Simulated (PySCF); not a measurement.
**C4H6F2: core binding energies at several levels of theory**

Aim: compute the core binding energies of C4H6F2 (`C/C=C\C(F)F`) at several levels, and see how far they spread and what each costs.

The runs use PySCF 2.14.0, with density-fitted response routines of our own; the level of theory stands in each step. All values are computed, except where a source is named. Atoms count from 0, in the outputs and in this text.

### Step 1. The molecule as given

12 atoms, charge 0, multiplicity 1; geometry from: GFN2-xTB. The atoms were then displaced at random by about 0.01 Å, so the start is not that level's minimum.

Bonds of the start (Å): C0–C1 1.50, C1–C2 1.31, C2–C3 1.53, C3–F4 1.39, C3–F5 1.32, C0–H6 1.06, C0–H7 1.09, C0–H8 1.12, C1–H9 1.08, C2–H10 1.08, C3–H11 1.11.

### Step 2. Relaxing the molecule at PBE0-D3(BJ)/def2-SVP

The job: settings as JSON, then the geometry in Å.

```
{"job": {"xc": "PBE0", "basis": "def2-SVP", "d3": "d3bj", "grid": 1, "shake": 0.01, "kind": "geom"}, "charge": 0, "multiplicity": 1}
C     -1.417550    -0.426230     0.586330
C     -0.715600     0.781920     0.054400
C      0.528410     0.816430    -0.363210
C      1.504430    -0.360640    -0.356400
F      1.065670    -1.332300    -1.241460
F      2.710250     0.008260    -0.751580
H     -0.779460    -1.264910     0.698640
H     -2.223700    -0.660460    -0.112080
H     -1.898250    -0.155000     1.559940
H     -1.295140     1.694040     0.013920
H      0.983530     1.718210    -0.737260
H      1.577110    -0.847590     0.639720
```

Launch:

```console
$ OMP_NUM_THREADS=1 python probes_run.py task.json out
```

This one command runs all jobs of the session in turn.

The log of the run:

```text
step   0  E = -355.05485852  max force = 0.039739
step   1  E = -355.05841624  max force = 0.008187
step   2  E = -355.05892308  max force = 0.004628
step   3  E = -355.05902159  max force = 0.003406
step   4  E = -355.05933162  max force = 0.001703
step   5  E = -355.05928023  max force = 0.004043
step   6  E = -355.05937128  max force = 0.000332
step   7  E = -355.05938008  max force = 0.000317
optimisation converged
```

Run time: 31 s. Hardware: 1 thread of Arm Neoverse V2, shared host; peak memory 0.47 GiB.

Along the way: (the energy doesn't fall at every step)

| step | energy from step 0 (eV) | largest force component (eV/Å) |
| --- | --- | --- |
| 0 | 0.0000 | 2.0435 |
| 1 | -0.0968 | 0.4210 |
| 2 | -0.1106 | 0.2380 |
| 3 | -0.1133 | 0.1751 |
| 4 | -0.1217 | 0.0876 |
| 5 | -0.1203 | 0.2079 |
| 6 | -0.1228 | 0.0171 |
| 7 | -0.1230 | 0.0163 |

Close pairs (by a distance rule), those that changed most:

```csv
bond,before (Å),after (Å),change (Å)
C0–H6,1.060,1.098,+0.039
C2–C3,1.529,1.496,-0.033
C3–F5,1.321,1.351,+0.030
C3–F4,1.386,1.359,-0.027
C1–C2,1.313,1.336,+0.023
C0–H8,1.119,1.102,-0.018
C2–H10,1.077,1.094,+0.017
C1–H9,1.081,1.096,+0.015
```

The end geometry stands in the next job.

```csv
at the end point,value
point group (found at 0.08 Å tolerance),C1
"rotational constants (GHz, main isotopes)","6.976, 2.240, 1.867"
dipole moment (D),2.54
```

### Step 3. Core holes by ΔSCF: SCAN, X2C

The job: settings as JSON, then the geometry in Å.

```
{"job": {"kind": "xps"}, "charge": 0, "multiplicity": 1}
C     -1.394041    -0.421697     0.670204
C     -0.631254     0.797402     0.273670
C      0.583210     0.831151    -0.281734
C      1.404939    -0.381836    -0.582708
F      0.862149    -1.103612    -1.597856
F      2.645550    -0.007431    -0.965651
H     -0.801367    -1.343980     0.601482
H     -2.270594    -0.549915     0.013054
H     -1.782879    -0.326487     1.696405
H     -1.136687     1.755977     0.439205
H      1.043892     1.782753    -0.562245
H      1.507920    -1.061927     0.282711
```

Level: delta-SCF UKS SCAN, pcX-2 on the ionised atom, pcseg-1 elsewhere, spin-free X2C.

The log of the run:

```text
ground state, core basis on atom 0 (C), 145 functions
  cycle   1  E = -355.66304684  |g| = 6.72e-01
  cycle   2  E = -355.55844818  |g| = 1.03e+00
  cycle   3  E = -355.74584381  |g| = 1.25e-01
  cycle   4  E = -355.74894612  |g| = 5.24e-02
  cycle   5  E = -355.74952631  |g| = 2.27e-02
  cycle   6  E = -355.74965727  |g| = 5.14e-03
  cycle   7  E = -355.74966535  |g| = 9.52e-04
  cycle   8  E = -355.74966479  |g| = 6.04e-04
  cycle   9  E = -355.74966579  |g| = 1.79e-04
  E(ground) = -355.75038131 Eh
hole in C 1s of atom 0
  cycle   1  E = -344.49094146  |g| = 1.50e+00
  cycle   2  E = -343.89135198  |g| = 1.75e+00
  cycle   3  E = -344.95772187  |g| = 4.26e-01
  cycle   4  E = -344.97328826  |g| = 3.59e-01
  cycle   5  E = -345.04500328  |g| = 4.99e-02
  cycle   6  E = -345.04590136  |g| = 2.16e-02
  cycle   7  E = -345.04607985  |g| = 8.52e-03
  cycle   8  E = -345.04611031  |g| = 4.36e-03
  cycle   9  E = -345.04612308  |g| = 1.79e-03
  cycle  10  E = -345.04613113  |g| = 1.38e-03
  cycle  11  E = -345.04614042  |g| = 1.23e-03
  cycle  12  E = -345.04614662  |g| = 1.09e-03
  cycle  13  E = -345.04615810  |g| = 8.07e-04
  cycle  14  E = -345.04616590  |g| = 4.53e-04
  E(ion) = -345.04632606 Eh   <S^2> = 0.7725   hole on atom = 1.000   binding energy = 291.272 eV
ground state, core basis on atom 1 (C), 145 functions
  cycle   1  E = -355.75200927  |g| = 5.91e-02
  cycle   2  E = -355.75183377  |g| = 3.42e-02
  cycle   3  E = -355.75178487  |g| = 3.62e-02
  cycle   4  E = -355.75210241  |g| = 8.85e-03
  cycle   5  E = -355.75212483  |g| = 4.20e-04
  cycle   6  E = -355.75212362  |g| = 2.49e-04
  E(ground) = -355.75315051 Eh
hole in C 1s of atom 1
  cycle   1  E = -344.47899845  |g| = 1.51e+00
  cycle   2  E = -343.56255871  |g| = 1.96e+00
  cycle   3  E = -344.95704528  |g| = 4.66e-01
  cycle   4  E = -345.02397009  |g| = 2.61e-01
  cycle   5  E = -345.05216996  |g| = 7.13e-02
  cycle   6  E = -345.05451822  |g| = 2.81e-02
  cycle   7  E = -345.05489756  |g| = 1.34e-02
  cycle   8  E = -345.05505414  |g| = 7.56e-03
  cycle   9  E = -345.05514718  |g| = 4.97e-03
  cycle  10  E = -345.05523331  |g| = 3.30e-03
  cycle  11  E = -345.05526692  |g| = 1.95e-03
  cycle  12  E = -345.05527230  |g| = 1.46e-03
  cycle  13  E = -345.05527365  |g| = 4.71e-04
  E(ion) = -345.05608646 Eh   <S^2> = 0.8335   hole on atom = 1.000   binding energy = 291.082 eV
ground state, core basis on atom 2 (C), 145 functions
  cycle   1  E = -355.75265324  |g| = 6.13e-02
  cycle   2  E = -355.75209459  |g| = 5.34e-02
  cycle   3  E = -355.75237661  |g| = 4.13e-02
  cycle   4  E = -355.75282478  |g| = 6.42e-03
  cycle   5  E = -355.75283472  |g| = 9.74e-04
  cycle   6  E = -355.75283821  |g| = 2.99e-04
  E(ground) = -355.75424812 Eh
hole in C 1s of atom 2
  cycle   1  E = -344.49524934  |g| = 1.51e+00
  cycle   2  E = -343.59551344  |g| = 1.97e+00
  cycle   3  E = -344.98051789  |g| = 4.56e-01
  cycle   4  E = -345.04190598  |g| = 2.72e-01
  cycle   5  E = -345.06786489  |g| = 7.14e-02
  cycle   6  E = -345.06970622  |g| = 2.11e-02
  cycle   7  E = -345.06992648  |g| = 8.24e-03
  cycle   8  E = -345.06997794  |g| = 4.45e-03
  cycle   9  E = -345.06999326  |g| = 2.58e-03
  cycle  10  E = -345.07000360  |g| = 1.27e-03
  cycle  11  E = -345.07000543  |g| = 6.55e-04
  cycle  12  E = -345.07000507  |g| = 2.59e-04
  E(ion) = -345.07151140 Eh   <S^2> = 0.7873   hole on atom = 1.000   binding energy = 290.692 eV
ground state, core basis on atom 3 (C), 145 functions
  cycle   1  E = -355.75889459  |g| = 6.11e-02
  cycle   2  E = -355.75850776  |g| = 4.68e-02
  cycle   3  E = -355.75858133  |g| = 4.23e-02
  cycle   4  E = -355.75903581  |g| = 5.57e-03
  cycle   5  E = -355.75904235  |g| = 1.22e-03
  cycle   6  E = -355.75904349  |g| = 2.68e-04
  E(ground) = -355.75890841 Eh
hole in C 1s of atom 3
  cycle   1  E = -344.35368544  |g| = 1.50e+00
  cycle   2  E = -340.81318666  |g| = 2.92e+00
  cycle   3  E = -344.64798290  |g| = 6.97e-01
  cycle   4  E = -344.78398242  |g| = 5.19e-01
  cycle   5  E = -344.88832162  |g| = 1.21e-01
  cycle   6  E = -344.89225217  |g| = 7.59e-02
  cycle   7  E = -344.89503732  |g| = 1.74e-02
  cycle   8  E = -344.89514461  |g| = 8.13e-03
  cycle   9  E = -344.89518370  |g| = 2.10e-03
  cycle  10  E = -344.89518832  |g| = 1.63e-03
  cycle  11  E = -344.89519046  |g| = 1.11e-03
  cycle  12  E = -344.89519118  |g| = 4.86e-04
  E(ion) = -344.89706879 Eh   <S^2> = 0.7725   hole on atom = 1.000   binding energy = 295.566 eV
ground state, core basis on atom 4 (F), 145 functions
  cycle   1  E = -355.79503841  |g| = 1.17e-01
  cycle   2  E = -355.79471740  |g| = 6.02e-02
  cycle   3  E = -355.79462752  |g| = 6.55e-02
  cycle   4  E = -355.79521471  |g| = 5.79e-03
  cycle   5  E = -355.79522239  |g| = 1.45e-03
  cycle   6  E = -355.79522118  |g| = 4.48e-04
  E(ground) = -355.79807707 Eh
hole in F 1s of atom 4
  cycle   1  E = -329.43678662  |g| = 2.58e+00
  cycle   2  E = -328.96761081  |g| = 2.33e+00
  cycle   3  E = -330.12620950  |g| = 6.58e-01
  cycle   4  E = -330.22791041  |g| = 4.55e-01
  cycle   5  E = -330.32084958  |g| = 1.16e-01
  cycle   6  E = -330.32662464  |g| = 5.26e-02
  cycle   7  E = -330.32800365  |g| = 1.19e-02
  cycle   8  E = -330.32803855  |g| = 6.57e-03
  cycle   9  E = -330.32805782  |g| = 1.45e-03
  cycle  10  E = -330.32805909  |g| = 5.27e-04
  cycle  11  E = -330.32805922  |g| = 2.16e-04
  E(ion) = -330.33721238 Eh   <S^2> = 0.7577   hole on atom = 1.000   binding energy = 692.825 eV
```

Run time: 33 s. Hardware: 1 thread of Arm Neoverse V2, shared host; peak memory 0.5 GiB.

The holes in one table. −ε is the ground-state orbital energy:

```csv
hole,stands for,environment,ΔSCF (eV),−ε (eV),⟨S²⟩
C1s on C0,C0,allylic methyl carbon,291.27,274.0,0.772
C1s on C1,C1,alkene CH,291.08,274.4,0.833
C1s on C2,C2,alkene CH,290.69,274.0,0.787
C1s on C3,C3,allylic sp3 CH bonded to 2 F,295.57,278.0,0.773
F1s on F4,"F4, F5",fluorine of a CF2 group,692.83,666.9,0.758
```

Each hole run stands for the others of its class of like atoms.

### Step 4. Core-electron binding energies: B3LYP, X2C

The job, as its differences from that of step 3:

```diff
@@ -1,2 +1,2 @@
-{"job": {"kind": "xps"}, "charge": 0, "multiplicity": 1}
+{"job": {"kind": "xps", "xc": "B3LYP"}, "charge": 0, "multiplicity": 1}
 C     -1.394041    -0.421697     0.670204
```

With the program's defaults for keys left out, this is: delta-SCF UKS B3LYP, pcX-2 on the ionised atom, pcseg-1 elsewhere, spin-free X2C.

The log of the run:

```text
ground state, core basis on atom 0 (C), 145 functions
  cycle   1  E = -355.79573611  |g| = 6.70e-01
  cycle   2  E = -355.71668550  |g| = 9.75e-01
  cycle   3  E = -355.87841413  |g| = 8.78e-02
  cycle   4  E = -355.87978842  |g| = 4.13e-02
  cycle   5  E = -355.88016538  |g| = 1.40e-02
  cycle   6  E = -355.88021170  |g| = 2.92e-03
  cycle   7  E = -355.88021307  |g| = 2.50e-04
  E(ground) = -355.88037923 Eh
hole in C 1s of atom 0
  cycle   1  E = -344.62545945  |g| = 1.51e+00
  cycle   2  E = -344.17668408  |g| = 1.67e+00
  cycle   3  E = -345.12557485  |g| = 3.20e-01
  cycle   4  E = -345.14313079  |g| = 2.38e-01
  cycle   5  E = -345.17218359  |g| = 2.76e-02
  cycle   6  E = -345.17249912  |g| = 1.00e-02
  cycle   7  E = -345.17254329  |g| = 2.45e-03
  cycle   8  E = -345.17254578  |g| = 1.46e-03
  cycle   9  E = -345.17254763  |g| = 5.12e-04
  cycle  10  E = -345.17254775  |g| = 1.80e-04
  E(ion) = -345.17272430 Eh   <S^2> = 0.7595   hole on atom = 1.000   binding energy = 291.370 eV
ground state, core basis on atom 1 (C), 145 functions
  cycle   1  E = -355.88236485  |g| = 4.29e-02
  cycle   2  E = -355.88230078  |g| = 2.21e-02
  cycle   3  E = -355.88229537  |g| = 2.23e-02
  cycle   4  E = -355.88241784  |g| = 3.59e-03
  cycle   5  E = -355.88242030  |g| = 3.08e-04
  E(ground) = -355.88263058 Eh
hole in C 1s of atom 1
  cycle   1  E = -344.61476154  |g| = 1.52e+00
  cycle   2  E = -343.93039248  |g| = 1.86e+00
  cycle   3  E = -345.11468670  |g| = 3.84e-01
  cycle   4  E = -345.15906332  |g| = 2.06e-01
  cycle   5  E = -345.17963185  |g| = 4.03e-02
  cycle   6  E = -345.18035767  |g| = 1.55e-02
  cycle   7  E = -345.18046654  |g| = 4.70e-03
  cycle   8  E = -345.18050501  |g| = 2.86e-03
  cycle   9  E = -345.18052739  |g| = 1.54e-03
  cycle  10  E = -345.18053658  |g| = 6.55e-04
  cycle  11  E = -345.18053665  |g| = 3.24e-04
  E(ion) = -345.18072078 Eh   <S^2> = 0.7785   hole on atom = 1.000   binding energy = 291.214 eV
ground state, core basis on atom 2 (C), 145 functions
  cycle   1  E = -355.88320985  |g| = 4.46e-02
  cycle   2  E = -355.88300289  |g| = 3.47e-02
  cycle   3  E = -355.88314336  |g| = 2.50e-02
  cycle   4  E = -355.88329931  |g| = 1.85e-03
  cycle   5  E = -355.88330117  |g| = 2.22e-04
  E(ground) = -355.88350224 Eh
hole in C 1s of atom 2
  cycle   1  E = -344.62934008  |g| = 1.52e+00
  cycle   2  E = -343.93118168  |g| = 1.87e+00
  cycle   3  E = -345.14075980  |g| = 3.61e-01
  cycle   4  E = -345.18022626  |g| = 1.98e-01
  cycle   5  E = -345.19487641  |g| = 3.98e-02
  cycle   6  E = -345.19548944  |g| = 1.12e-02
  cycle   7  E = -345.19555545  |g| = 3.37e-03
  cycle   8  E = -345.19557018  |g| = 1.93e-03
  cycle   9  E = -345.19557692  |g| = 9.66e-04
  cycle  10  E = -345.19557794  |g| = 5.03e-04
  cycle  11  E = -345.19557808  |g| = 1.94e-04
  E(ion) = -345.19571716 Eh   <S^2> = 0.7685   hole on atom = 1.000   binding energy = 290.829 eV
ground state, core basis on atom 3 (C), 145 functions
  cycle   1  E = -355.88879734  |g| = 4.99e-02
  cycle   2  E = -355.88868481  |g| = 4.02e-02
  cycle   3  E = -355.88892083  |g| = 1.66e-02
  cycle   4  E = -355.88896190  |g| = 3.83e-03
  cycle   5  E = -355.88896511  |g| = 7.11e-04
  cycle   6  E = -355.88896541  |g| = 2.04e-04
  E(ground) = -355.88866513 Eh
hole in C 1s of atom 3
  cycle   1  E = -344.48675763  |g| = 1.51e+00
  cycle   2  E = -342.88355594  |g| = 2.39e+00
  cycle   3  E = -344.93102282  |g| = 4.46e-01
  cycle   4  E = -344.98498300  |g| = 3.01e-01
  cycle   5  E = -345.02051856  |g| = 8.10e-02
  cycle   6  E = -345.02272640  |g| = 2.28e-02
  cycle   7  E = -345.02298663  |g| = 4.29e-03
  cycle   8  E = -345.02299472  |g| = 3.12e-03
  cycle   9  E = -345.02299875  |g| = 7.98e-04
  cycle  10  E = -345.02299966  |g| = 3.27e-04
  E(ion) = -345.02271485 Eh   <S^2> = 0.7614   hole on atom = 1.000   binding energy = 295.678 eV
ground state, core basis on atom 4 (F), 145 functions
  cycle   1  E = -355.93108452  |g| = 8.49e-02
  cycle   2  E = -355.93081115  |g| = 5.76e-02
  cycle   3  E = -355.93106711  |g| = 3.87e-02
  cycle   4  E = -355.93127661  |g| = 3.55e-03
  cycle   5  E = -355.93127921  |g| = 8.16e-04
  cycle   6  E = -355.93128013  |g| = 1.95e-04
  E(ground) = -355.93153328 Eh
hole in F 1s of atom 4
  cycle   1  E = -329.58314773  |g| = 2.60e+00
  cycle   2  E = -329.36748522  |g| = 2.24e+00
  cycle   3  E = -330.38270002  |g| = 4.95e-01
  cycle   4  E = -330.42474953  |g| = 3.58e-01
  cycle   5  E = -330.47982766  |g| = 6.03e-02
  cycle   6  E = -330.48113684  |g| = 2.69e-02
  cycle   7  E = -330.48148431  |g| = 4.67e-03
  cycle   8  E = -330.48149305  |g| = 1.81e-03
  cycle   9  E = -330.48149363  |g| = 3.93e-04
  E(ion) = -330.48173088 Eh   <S^2> = 0.7552   hole on atom = 1.000   binding energy = 692.524 eV
```

Run time: 41 s. Hardware: 1 thread of Arm Neoverse V2, shared host; peak memory 0.55 GiB.

The holes in one table. −ε is the ground-state orbital energy:

```csv
hole,stands for,environment,ΔSCF (eV),−ε (eV),⟨S²⟩
C1s on C0,C0,allylic methyl carbon,291.37,277.3,0.760
C1s on C1,C1,alkene CH,291.21,277.7,0.778
C1s on C2,C2,alkene CH,290.83,277.3,0.768
C1s on C3,C3,allylic sp3 CH bonded to 2 F,295.68,281.4,0.761
F1s on F4,"F4, F5",fluorine of a CF2 group,692.52,672.3,0.755
```

Each hole run stands for the others of its class of like atoms.

### Step 5. Core-electron binding energies: PBE0, X2C

The job, as its differences from that of step 4:

```diff
@@ -1,2 +1,2 @@
-{"job": {"kind": "xps", "xc": "B3LYP"}, "charge": 0, "multiplicity": 1}
+{"job": {"kind": "xps", "xc": "PBE0"}, "charge": 0, "multiplicity": 1}
 C     -1.394041    -0.421697     0.670204
```

With the program's defaults for keys left out, this is: delta-SCF UKS PBE0, pcX-2 on the ionised atom, pcseg-1 elsewhere, spin-free X2C.

The log of the run:

```text
ground state, core basis on atom 0 (C), 145 functions
  cycle   1  E = -355.41520105  |g| = 6.29e-01
  cycle   2  E = -355.36372274  |g| = 8.57e-01
  cycle   3  E = -355.48861544  |g| = 7.45e-02
  cycle   4  E = -355.48956317  |g| = 3.57e-02
  cycle   5  E = -355.48984776  |g| = 1.12e-02
  cycle   6  E = -355.48987810  |g| = 2.38e-03
  cycle   7  E = -355.48987939  |g| = 1.66e-04
  E(ground) = -355.49000221 Eh
hole in C 1s of atom 0
  cycle   1  E = -344.25681260  |g| = 1.51e+00
  cycle   2  E = -343.94013803  |g| = 1.55e+00
  cycle   3  E = -344.76197221  |g| = 2.99e-01
  cycle   4  E = -344.78189146  |g| = 2.02e-01
  cycle   5  E = -344.80270112  |g| = 2.36e-02
  cycle   6  E = -344.80294101  |g| = 8.30e-03
  cycle   7  E = -344.80297250  |g| = 2.37e-03
  cycle   8  E = -344.80297709  |g| = 1.41e-03
  cycle   9  E = -344.80297892  |g| = 5.61e-04
  cycle  10  E = -344.80297951  |g| = 1.88e-04
  E(ion) = -344.80310455 Eh   <S^2> = 0.7625   hole on atom = 1.000   binding energy = 290.805 eV
ground state, core basis on atom 1 (C), 145 functions
  cycle   1  E = -355.49258113  |g| = 5.88e-02
  cycle   2  E = -355.49255922  |g| = 1.75e-02
  cycle   3  E = -355.49253040  |g| = 2.05e-02
  cycle   4  E = -355.49263012  |g| = 3.34e-03
  cycle   5  E = -355.49263315  |g| = 2.20e-04
  E(ground) = -355.49278157 Eh
hole in C 1s of atom 1
  cycle   1  E = -344.24458972  |g| = 1.52e+00
  cycle   2  E = -343.70200917  |g| = 1.74e+00
  cycle   3  E = -344.74825679  |g| = 3.70e-01
  cycle   4  E = -344.79302789  |g| = 1.82e-01
  cycle   5  E = -344.80918786  |g| = 3.57e-02
  cycle   6  E = -344.80979713  |g| = 1.39e-02
  cycle   7  E = -344.80992140  |g| = 5.42e-03
  cycle   8  E = -344.81000056  |g| = 3.57e-03
  cycle   9  E = -344.81004999  |g| = 2.03e-03
  cycle  10  E = -344.81006515  |g| = 7.69e-04
  cycle  11  E = -344.81006578  |g| = 3.39e-04
  E(ion) = -344.81018300 Eh   <S^2> = 0.7942   hole on atom = 1.000   binding energy = 290.688 eV
ground state, core basis on atom 2 (C), 145 functions
  cycle   1  E = -355.49348292  |g| = 6.11e-02
  cycle   2  E = -355.49326081  |g| = 3.70e-02
  cycle   3  E = -355.49332276  |g| = 3.33e-02
  cycle   4  E = -355.49360133  |g| = 5.77e-04
  cycle   5  E = -355.49360192  |g| = 2.47e-04
  E(ground) = -355.49375637 Eh
hole in C 1s of atom 2
  cycle   1  E = -344.25998128  |g| = 1.52e+00
  cycle   2  E = -343.71313434  |g| = 1.75e+00
  cycle   3  E = -344.77454940  |g| = 3.46e-01
  cycle   4  E = -344.81383257  |g| = 1.72e-01
  cycle   5  E = -344.82514970  |g| = 3.43e-02
  cycle   6  E = -344.82564180  |g| = 9.77e-03
  cycle   7  E = -344.82570489  |g| = 3.79e-03
  cycle   8  E = -344.82573348  |g| = 2.27e-03
  cycle   9  E = -344.82574421  |g| = 1.17e-03
  cycle  10  E = -344.82574771  |g| = 5.56e-04
  cycle  11  E = -344.82574776  |g| = 2.00e-04
  E(ion) = -344.82585073 Eh   <S^2> = 0.7764   hole on atom = 1.000   binding energy = 290.288 eV
ground state, core basis on atom 3 (C), 145 functions
  cycle   1  E = -355.49942584  |g| = 6.39e-02
  cycle   2  E = -355.49937999  |g| = 3.41e-02
  cycle   3  E = -355.49951172  |g| = 2.17e-02
  cycle   4  E = -355.49958984  |g| = 3.13e-03
  cycle   5  E = -355.49959146  |g| = 2.49e-04
  E(ground) = -355.49930317 Eh
hole in C 1s of atom 3
  cycle   1  E = -344.11981882  |g| = 1.51e+00
  cycle   2  E = -342.97465355  |g| = 2.15e+00
  cycle   3  E = -344.57917800  |g| = 4.13e-01
  cycle   4  E = -344.63135841  |g| = 2.31e-01
  cycle   5  E = -344.65231155  |g| = 6.60e-02
  cycle   6  E = -344.65388130  |g| = 1.76e-02
  cycle   7  E = -344.65403451  |g| = 2.96e-03
  cycle   8  E = -344.65404524  |g| = 1.35e-03
  cycle   9  E = -344.65404766  |g| = 8.67e-04
  cycle  10  E = -344.65404795  |g| = 3.67e-04
  E(ion) = -344.65375723 Eh   <S^2> = 0.7655   hole on atom = 1.000   binding energy = 295.122 eV
ground state, core basis on atom 4 (F), 145 functions
  cycle   1  E = -355.54122651  |g| = 1.12e-01
  cycle   2  E = -355.54101110  |g| = 5.35e-02
  cycle   3  E = -355.54108019  |g| = 4.89e-02
  cycle   4  E = -355.54143088  |g| = 3.45e-03
  cycle   5  E = -355.54143332  |g| = 8.20e-04
  cycle   6  E = -355.54143258  |g| = 1.54e-04
  E(ground) = -355.54165681 Eh
hole in F 1s of atom 4
  cycle   1  E = -329.21141801  |g| = 2.60e+00
  cycle   2  E = -329.14630124  |g| = 2.11e+00
  cycle   3  E = -330.04137482  |g| = 4.31e-01
  cycle   4  E = -330.07314738  |g| = 3.04e-01
  cycle   5  E = -330.11190545  |g| = 4.58e-02
  cycle   6  E = -330.11265989  |g| = 1.97e-02
  cycle   7  E = -330.11284616  |g| = 3.37e-03
  cycle   8  E = -330.11284986  |g| = 1.51e-03
  cycle   9  E = -330.11285146  |g| = 3.43e-04
  E(ion) = -330.11304000 Eh   <S^2> = 0.7559   hole on atom = 1.000   binding energy = 691.948 eV
```

Wall time 37 s (1 thread of Arm Neoverse V2, shared host); peak memory 0.57 GiB.

The holes in one table. −ε is the ground-state orbital energy:

```
     hole  stands for                   environment  ΔSCF (eV)  −ε (eV)   ⟨S²⟩
C1s on C0          C0         allylic methyl carbon     290.81    278.7  0.763
C1s on C1          C1                     alkene CH     290.69    279.1  0.794
C1s on C2          C2                     alkene CH     290.29    278.7  0.776
C1s on C3          C3  allylic sp3 CH bonded to 2 F     295.12    282.7  0.765
F1s on F4      F4, F5       fluorine of a CF2 group     691.95    674.7  0.756
```

Each hole run stands for the others of its class of like atoms.

(Part 1 of 3 ends here.)
